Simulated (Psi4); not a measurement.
**SiH4O2 (SMILES O[SiH2]O): OMP2/def2-SVPD (density fitting for correlation)**

What is the vertical ionisation energy of SiH4O2 at OMP2/def2-SVPD (density fitting for correlation)? 

The calculation is run with Psi4 1.11.

2 further runs of the same task are left out: 2 set aside as unsound or not needed.

## 1. Starting point

SiH4O2 has 7 atoms, charge 0, and is taken as a singlet. As SMILES, `O[SiH2]O`. The shape is that of a PBE0-D4/def2-TZVP optimisation. This is one conformer, not always the lowest.

Bond lengths: O1–Si2 1.642 Å, Si2–O3 1.642 Å, O1–H4 0.958 Å, Si2–H5 1.481 Å, Si2–H6 1.481 Å, O3–H7 0.958 Å. Angles: O1–Si2–O3 113.5°, O1–Si2–H5 111.5°, O1–Si2–H6 103.9°, O3–Si2–H5 103.9°, O3–Si2–H6 111.5°, Si2–O1–H4 117.7°, Si2–O3–H7 117.7°, H5–Si2–H6 112.9°.

## 2. The energy at OMP2/def2-SVPD (density fitting for correlation)

File h4o2si.xyz:

```xyz
7
H4O2Si
O     -1.385150    -0.243860    -0.354380
Si     0.051410     0.422210     0.079240
O      1.274030    -0.668570     0.183160
H     -1.456660    -0.615580    -1.234790
H      0.526670     1.393040    -0.933360
H     -0.229300     1.048860     1.391580
H      1.219010    -1.336090     0.868560
```

File h4o2si.py:

```python
import psi4

psi4.set_memory('2200 MB')
psi4.set_num_threads(1)
psi4.set_output_file('run.log', False)

with open('h4o2si.xyz') as f:
    atoms = ''.join(f.readlines()[2:])
geom = psi4.geometry('0 1\n' + atoms + 'symmetry c1\nno_reorient\nno_com')

psi4.set_options({
    'basis': 'def2-SVPD',
    'puream': True,
    'e_convergence': 1e-09,
    'd_convergence': 1e-08,
    'scf_type': 'pk',
    'num_frozen_docc': 7,
})

energy_value, wavefunction = psi4.energy('omp2', return_wfn=True)
print(f'omp2 energy: {energy_value:.10f} Eh')
for k, v in sorted(psi4.core.scalar_variables().items()):
    print(f'{k:45s} {v:18.10f}')
```

The run is started by

```console
python h4o2si.py
```

run.log:

```text
[...]
  Running in c1 symmetry.
[...]
  Nuclear repulsion =  120.473951977127712
[...]
  Multiplicity = 1
[...]
  Nalpha       = 17
  Nbeta        = 17
[...]
    Number of basis functions: 102
[...]
   @RHF iter   1:  -440.73941262560652   -6.86794e-01   5.72043e-03 ADIIS/DIIS
[...]
   @RHF iter  10:  -440.88123102793924   -1.56319e-11   8.70885e-09 DIIS
[...]
    Orbital Energies [Eh]
    ---------------------
    Doubly Occupied:
       1A    -68.808630     2A    -20.566778     3A    -20.566772
       4A     -6.167146     5A     -4.279482     6A     -4.278563
       7A     -4.277805     8A     -1.345177     9A     -1.322833
      10A     -0.779385    11A     -0.720588    12A     -0.606192
      13A     -0.585596    14A     -0.585077    15A     -0.511034
      16A     -0.510977    17A     -0.462110
[...]
  @RHF Final Energy:  -440.88123102793924
   => Energetics <=
    Nuclear Repulsion Energy =            120.4739519771277116
    One-Electron Energy =                -849.9620774326800756
    Two-Electron Energy =                 288.6068944276130992
    Total Energy =                       -440.8812310279392364
[...]
 Multipole Moments:
 ------------------------------------------------------------------------------------
     Multipole            Electronic (a.u.)      Nuclear  (a.u.)        Total (a.u.)
 ------------------------------------------------------------------------------------
 L = 1.  Multiply by 2.5417464519 to convert [e a0] to [Debye]
 Dipole X            :          0.1657505           -0.2069250           -0.0411746
 Dipole Y            :          1.3593790           -1.6974843           -0.3381053
 Dipole Z            :          0.2548464           -0.3182488           -0.0634023
 Magnitude           :                                                    0.3464540
[...]
	Warning: cc_lambda option is changed to TRUE
	For this residual convergence, default PCG convergence is:     1.00e-07
[...]
	DF-MP2 Total Energy (a.u.)         :  -441.38346855821879
[...]
	DF-MP2 Total Energy (a.u.)         :  -441.39015791622631
[...]
	DF-OMP2 Total Energy (a.u.)        :  -441.39015791622927
[...]
```

Standard output:

```text
omp2 energy: -441.3901579162 Eh
CURRENT CORRELATION ENERGY                         -0.5089268883
CURRENT ENERGY                                   -441.3901579162
CURRENT REFERENCE ENERGY                         -440.8812310279
DD SOLVATION ENERGY                                 0.0000000000
HF KINETIC ENERGY                                 440.1265030411
HF POTENTIAL ENERGY                              -881.0077340691
HF TOTAL ENERGY                                  -440.8812310279
HF VIRIAL RATIO                                     2.0017147979
MP2 CORRELATION ENERGY                             -0.5022375303
MP2 DOUBLES ENERGY                                 -0.5022375303
MP2 SINGLES ENERGY                                  0.0000000000
MP2 TOTAL ENERGY                                 -441.3834685582
NUCLEAR REPULSION ENERGY                          120.4739519771
OMP2 CORRELATION ENERGY                            -0.5089268883
OMP2 REFERENCE CORRECTION ENERGY                    0.0074870571
OMP2 TOTAL ENERGY                                -441.3901579162
ONE-ELECTRON ENERGY                              -849.9620774327
PCM POLARIZATION ENERGY                             0.0000000000
PE ENERGY                                           0.0000000000
SCF ITERATION ENERGY                             -440.8812310279
SCF ITERATIONS                                     10.0000000000
SCF TOTAL ENERGY                                 -440.8812310279
SCS(N)-MP2 CORRELATION ENERGY                     440.8812310279
SCS(N)-MP2 TOTAL ENERGY                             0.0000000000
SCS(N)-OMP2 CORRELATION ENERGY                    440.8812310279
SCS(N)-OMP2 TOTAL ENERGY                            0.0000000000
SCS-MP2 CORRELATION ENERGY                        440.8812310279
SCS-MP2 TOTAL ENERGY                                0.0000000000
SCS-OMP2 CORRELATION ENERGY                       440.8812310279
SCS-OMP2 TOTAL ENERGY                               0.0000000000
SOS-MP2 CORRELATION ENERGY                        440.8812310279
SOS-MP2 TOTAL ENERGY                                0.0000000000
SOS-OMP2 CORRELATION ENERGY                       440.8812310279
SOS-OMP2 TOTAL ENERGY                               0.0000000000
TWO-ELECTRON ENERGY                               288.6068944276
```

Wall time 30 s (1 thread of Intel Xeon Platinum 8259CL at 2.50GHz (Skylake/Cascade Lake), shared host); peak memory 0.39 GiB.

## 3. The doublet cation at the same level

h4o2si.xyz is that of step 2.

File h4o2si_ase.py:

```python
import numpy as np
from ase.calculators.psi4 import Psi4
from ase.io import read

mol = read('h4o2si.xyz')
calc = Psi4(atoms=mol, method='omp2', basis='def2-SVPD', memory='2200MB', num_threads=1, charge=1, multiplicity=2, label='h4o2si', reference='uhf')
calc.psi4.set_options({'puream': True, 'e_convergence': 1e-09, 'd_convergence': 1e-08, 'scf_type': 'pk', 'num_frozen_docc': 7, 'maxiter': 100})
mol.calc = calc

print(f'energy: {mol.get_potential_energy():.6f} eV')
```

The run is started by

```console
python h4o2si_ase.py
```

h4o2si.dat:

```text
[...]
  Running in c1 symmetry.
[...]
  Nuclear repulsion =  120.473951977127712
[...]
  Multiplicity = 2
[...]
  Nalpha       = 17
  Nbeta        = 16
[...]
    Number of basis functions: 102
[...]
   @UHF iter   1:  -440.29714253762120   -2.44523e-01   5.54591e-03 ADIIS/DIIS
[...]
   @UHF iter  19:  -440.45482849444545   -6.30962e-12   9.50433e-09 DIIS
[...]
   @S^2 Observed:                7.995185735E-01
[...]
    Orbital Energies [Eh]
    ---------------------
    Alpha Occupied:
       1A    -69.107260     2A    -20.808836     3A    -20.808811
       4A     -6.464914     5A     -4.581384     6A     -4.575039
       7A     -4.574114     8A     -1.583818     9A     -1.559968
      10A     -1.059184    11A     -0.966768    12A     -0.907076
      13A     -0.884784    14A     -0.826903    15A     -0.788525
      16A     -0.770647    17A     -0.743427
    Alpha Virtual:
      18A     -0.102507    19A     -0.083165    20A     -0.074550
      21A     -0.050325    22A     -0.029767    23A     -0.017393
      24A      0.010498    25A      0.017725    26A      0.036524
[...]
  @UHF Final Energy:  -440.45482849444545
   => Energetics <=
    Nuclear Repulsion Energy =            120.4739519771277116
    One-Electron Energy =                -840.9910777741038146
    Two-Electron Energy =                 280.0622973025306237
    Total Energy =                       -440.4548284944454508
  UHF NO Occupations:
  HONO-2 :   15  A 1.9979768
  HONO-1 :   16  A 1.9777593
[...]
 Multipole Moments:
 ------------------------------------------------------------------------------------
     Multipole            Electronic (a.u.)      Nuclear  (a.u.)        Total (a.u.)
 ------------------------------------------------------------------------------------
 L = 1.  Multiply by 2.5417464519 to convert [e a0] to [Debye]
 Dipole X            :          0.0382307            0.0730497            0.1112803
 Dipole Y            :          0.3143409            0.5995835            0.9139244
 Dipole Z            :          0.0587540            0.1124927            0.1712467
 Magnitude           :                                                    0.9364649
[...]
	Warning: cc_lambda option is changed to TRUE
	For this residual convergence, default PCG convergence is:     1.00e-07
[...]
	DF-SCS-MP2 Total Energy (a.u.)     :  -440.93438207446286
	DF-SOS-MP2 Total Energy (a.u.)     :  -440.92823076656890
[...]
	DF-SCS-OMP2 Total Energy (a.u.)    :  -440.94888220083175
	DF-SOS-OMP2 Total Energy (a.u.)    :  -440.90276916633741
	DF-SCS(N)-OMP2 Total Energy (a.u.) :  -440.67910397641265
[...]
	DF-OMP2 Total Energy (a.u.)        :  -440.96325126806698
[...]
```

The script printed:

```text
energy: -11999.221253 eV
```

It took 2.1 min on 1 thread of Intel Xeon Platinum 8259CL at 2.50GHz (Skylake/Cascade Lake), shared host; peak memory 0.41 GiB.

## 4. What came out

At OMP2/def2-SVPD (density fitting for correlation), 7 core orbitals frozen:

```
                                                                  quantity          value
                                              singlet SiH4O2: total energy  -441.39016 Eh
                       singlet SiH4O2: HOMO energy (Hartree–Fock orbitals)      -12.57 eV
                       singlet SiH4O2: LUMO energy (Hartree–Fock orbitals)        2.07 eV
                     singlet SiH4O2: HOMO–LUMO gap (Hartree–Fock orbitals)       14.64 eV
               singlet SiH4O2: correlation energy (7 core orbitals frozen)     -508.9 mEh
                                              doublet cation: total energy  -440.96325 Eh
doublet cation: HOMO energy (Hartree–Fock orbitals) (highest over α and β)      -19.33 eV
 doublet cation: LUMO energy (Hartree–Fock orbitals) (lowest over α and β)      -10.63 eV
               doublet cation: correlation energy (7 core orbitals frozen)     -508.4 mEh
                         doublet cation: ⟨S²⟩ of the reference determinant          0.800
                        vertical ionisation energy (to the doublet cation)      11.617 eV
```

Removing an electron at fixed nuclei costs 11.62 eV (268 kcal/mol).
